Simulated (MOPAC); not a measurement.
# C4H6F2 (SMILES FC/C=C\CF): PM6-DH+

Aim: the vertical ionisation energy of C4H6F2 at PM6-DH+, from 2 runs. 

The calculation is run with MOPAC 23.2.5.

5 further runs of the same task are left out: 5 set aside as unsound or not needed.

## (1) Starting point

C4H6F2: 12 atoms, total charge 0, spin state singlet. As SMILES, `FC/C=C\CF`. Geometry: optimised at PM6-DH+. This is a higher conformer, about 13 kJ/mol above the lowest found by a separate search.

Bond lengths: F1–C2 1.376 Å, C2–C3 1.495 Å, C3–C4 1.335 Å, C4–C5 1.495 Å, C5–F6 1.372 Å, C2–H7 1.110 Å, C2–H8 1.110 Å, C3–H9 1.098 Å, C4–H10 1.098 Å, C5–H11 1.111 Å, C5–H12 1.111 Å. Some angles: F1–C2–C3 109.0°, C2–C3–C4 126.6°, C3–C4–C5 129.9°, C4–C5–F6 113.3°, F1–C2–H7 106.3°, F1–C2–H8 106.3°, C3–C2–H7 112.6°, C3–C2–H8 112.6°, C2–C3–H9 114.3°, C4–C3–H9 119.1°.

## (2) Vibrational wavenumbers at PM6-DH+

The input, c4h6f2.mop:

```
THERMO FORCE PM6-DH+ AUX(PRECISION=6) THREADS=1
frequencies of C4H6F2
FCC=CCF
F     -2.729988 1    -0.268929 1     0.806008 1
C     -1.579511 1     0.165044 1     0.188475 1
C     -0.428317 1    -0.656677 1     0.671289 1
C      0.847636 1    -0.535931 1     0.298469 1
C      1.479074 1     0.412218 1    -0.670169 1
F      0.584109 1     1.284183 1    -1.237295 1
H     -1.474065 1     1.239168 1     0.446909 1
H     -1.752520 1     0.057383 1    -0.902415 1
H     -0.699736 1    -1.426496 1     1.406153 1
H      1.594013 1    -1.211058 1     0.737748 1
H      1.949156 1    -0.137304 1    -1.513875 1
H      2.244396 1     1.041783 1    -0.167550 1
```

On the command line:

```
$ mopac c4h6f2.mop
```

c4h6f2.out:

```text
MOPAC v23.2.5
PM6-DH+ CALCULATION RESULTS
[...]
           Empirical Formula: C4 H6 F2  =    12 atoms
      MOLECULAR POINT GROUP   :   Cs
[...]
 DIPOLE           X         Y         Z       TOTAL
 POINT-CHG.     2.081     1.753     0.013     2.721
 HYBRID        -0.212    -0.180    -0.002     0.278
 SUM            1.868     1.573     0.011     2.443
          GRADIENT NORM =   0.04598
[...]
          ZERO POINT ENERGY      54.683 KCAL/MOL
[...]
 FREQUENCY            53.68         C  5 -- F  6         +24.7% (948.7%)      0.0%
[...]
 FREQUENCY           104.85         F  1 -- C  2         +29.6% (572.0%)      0.0%
[...]
 FREQUENCY          2700.20         C  5 -- H 11         +34.0% ( 57.6%)     96.4%
[...]
 FREQUENCY          2702.68         C  2 -- H  7         +30.2% ( 54.4%)     96.8%
[...]
 FREQUENCY          2724.98         C  3 -- H  9         +57.0% ( 76.0%)    100.0%
[...]
 FREQUENCY          2739.88         C  4 -- H 10         +65.5% ( 81.5%)    100.0%
[...]
   TEMP. (K)   PARTITION FUNCTION   H.O.F.    ENTHALPY  HEAT CAPACITY ENTROPY
                                   KCAL/MOL   CAL/MOLE    CAL/K/MOL  CAL/K/MOL
 298.00  VIB.     0.4223D+02                  2383.1008    15.8768    15.4353
         ROT.     0.1827D+06                   888.2803     2.9808    27.0569
         INT.     0.7715D+07                  3271.3811    18.8576    42.4922
         TRA.     0.8543D+27                  1480.4672     4.9680    39.4701
         TOT.                      -90.839    4751.8483    23.8256    81.9623
 200.00  VIB.     0.1110D+02                  1102.1056    10.4686    10.2942
         ROT.     0.1004D+06                   596.1613     2.9808    25.8682
[...]
           FORCE CONSTANT IN CARTESIAN COORDINATES (Millidynes/A)
    ATOM   CHEMICAL       X               Y               Z
   NUMBER   SYMBOL  FORCE CONSTANT  FORCE CONSTANT  FORCE CONSTANT
      1       F        6.829084        0.725705        0.583302
      2       C        8.031499        7.370516        6.061982
      3       C       13.112703        8.411383        2.334851
      4       C       14.014972        7.468082        2.311494
      5       C        7.134042        8.354335        6.055923
      6       F        0.986497        6.724520        0.587627
      7       H        1.067527        1.539388        2.789115
      8       H        1.064504        1.547388        2.784139
      9       H        2.657318        2.399891        0.347564
     10       H        1.020384        4.050637        0.346907
[...]
 * JOB ENDED NORMALLY *
[...]
```

Wall time 0.31 s (1 thread of AMD EPYC 7R43 (Zen 3), shared host).

## (3) The doublet cation: the energy at PM6-DH+

The input, input.mop:

```
PM6-DH+ UHF 1SCF DISP CHARGE=1 DOUBLET AUX(PRECISION=9) THREADS=1


F     -2.729988 1    -0.268929 1     0.806008 1
C     -1.579511 1     0.165044 1     0.188475 1
C     -0.428317 1    -0.656677 1     0.671289 1
C      0.847636 1    -0.535931 1     0.298469 1
C      1.479074 1     0.412218 1    -0.670169 1
F      0.584109 1     1.284183 1    -1.237295 1
H     -1.474065 1     1.239168 1     0.446909 1
H     -1.752520 1     0.057383 1    -0.902415 1
H     -0.699736 1    -1.426496 1     1.406153 1
H      1.594013 1    -1.211058 1     0.737748 1
H      1.949156 1    -0.137304 1    -1.513875 1
H      2.244396 1     1.041783 1    -0.167550 1
```

On the command line:

```
$ mopac input.mop
```

input.out:

```text
MOPAC v23.2.5
PM6-DH+ CALCULATION RESULTS
[...]
           Empirical Formula: C4 H6 F2  =    12 atoms
      MOLECULAR POINT GROUP   :   Cs
[...]
     SCF FIELD WAS ACHIEVED
[...]
                              SUM =        136.05407 KCAL/MOL = FINAL HEAT OF FORMATION
          TOTAL ENERGY            =      -1503.51448 EV
          ELECTRONIC ENERGY       =      -4617.46116 EV
          CORE-CORE REPULSION     =       3113.94668 EV
          COSMO AREA              =        123.38 SQUARE ANGSTROMS
          COSMO VOLUME            =        110.49 CUBIC ANGSTROMS
          IONIZATION POTENTIAL    =         17.149583 EV
          ALPHA SOMO LUMO (EV)    =        -17.150 -6.893
          BETA  SOMO LUMO (EV)    =        -18.377 -9.370
          NO. OF ALPHA ELECTRONS  =         18
          NO. OF BETA  ELECTRONS  =         17
          MOLECULAR WEIGHT        =         92.0882         POINT GROUP:  Cs
[...]
                             CARTESIAN COORDINATES
   1    F       -2.729988000    -0.268929000     0.806008000
   2    C       -1.579511000     0.165044000     0.188475000
   3    C       -0.428317000    -0.656677000     0.671289000
   4    C        0.847636000    -0.535931000     0.298469000
   5    C        1.479074000     0.412218000    -0.670169000
   6    F        0.584109000     1.284183000    -1.237295000
   7    H       -1.474065000     1.239168000     0.446909000
   8    H       -1.752520000     0.057383000    -0.902415000
   9    H       -0.699736000    -1.426496000     1.406153000
  10    H        1.594013000    -1.211058000     0.737748000
  11    H        1.949156000    -0.137304000    -1.513875000
  12    H        2.244396000     1.041783000    -0.167550000
[...]
              NET ATOMIC CHARGES AND DIPOLE CONTRIBUTIONS
  ATOM NO.   TYPE          CHARGE      No. of ELECS.   s-Pop       p-Pop
    1          F          -0.075222        7.0752     1.97593     5.09930
    2          C          -0.176556        4.1766     1.13475     3.04180
    3          C           0.117306        3.8827     1.16799     2.71470
    4          C           0.048691        3.9513     1.16586     2.78545
    5          C          -0.161768        4.1618     1.13478     3.02699
    6          F          -0.101912        7.1019     1.97475     5.12716
    7          H           0.232908        0.7671     0.76709
    8          H           0.232702        0.7673     0.76730
    9          H           0.214721        0.7853     0.78528
   10          H           0.209069        0.7909     0.79093
   11          H           0.230123        0.7699     0.76988
   12          H           0.229938        0.7701     0.77006
 DIPOLE           X         Y         Z       TOTAL
 POINT-CHG.     4.581    -2.323     1.069     5.246
 HYBRID        -0.187    -0.108     0.136     0.256
 SUM            4.394    -2.431     1.205     5.164
[...]
                    (S**2)  =    0.752407
[...]
 * JOB ENDED NORMALLY *
[...]
```

Run time: 0.06 s. Hardware: 1 thread of AMD EPYC 7R43 (Zen 3), shared host.

## (4) What came out

Level: PM6-DH+.

| quantity | value |
| --- | --- |
| run 2, PM6-DH+: heat of formation | -90.8 kcal/mol |
| run 2, PM6-DH+: lowest harmonic wavenumber | 54 cm⁻¹ |
| run 2, PM6-DH+: highest harmonic wavenumber | 2740 cm⁻¹ |
| run 2, PM6-DH+: zero-point energy | 228.8 kJ/mol |
| doublet cation: total energy | -55.25314 Eh |
| doublet cation: HOMO energy (over α and β) | -17.15 eV |
| doublet cation: LUMO energy (over α and β) | -9.37 eV |
| doublet cation: dispersion energy | -2.44 kJ/mol |
| doublet cation: heat of formation | 136.1 kcal/mol |
| doublet cation: ⟨S²⟩ | 0.752 |
| vertical ionisation energy (to the doublet cation) | 9.839 eV |

What this shows: Removing an electron at fixed nuclei costs 9.84 eV (949 kJ/mol). All 30 modes (run 2, PM6-DH+) are real, so the shape is a minimum at this level.
